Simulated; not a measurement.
## Lattice constants (Å) in related cells

A. TiC (rock salt, Fm-3m)
B. ZrC (rock salt, Fm-3m)
C. HfC (rock salt, Fm-3m)

Computed with an electronic-structure code (plane waves, PAW), its PAW set soft_1. Each column's cells are at rest at that level. No structure search was made; lower ones may exist. Distinct lengths of the conventional cell; for sheets those of the run's cell.

| cell | PBE | r2SCAN (own geometry) |
|---|---|---|
| A | 4.332 | 4.328 |
| B | 4.710 | 4.712 |
| C | 4.652 | 4.641 |

With PBE the first length is lowest for A and highest for B. With r2SCAN (own geometry) the first length is lowest for A and highest for B.

The program is an electronic-structure code.
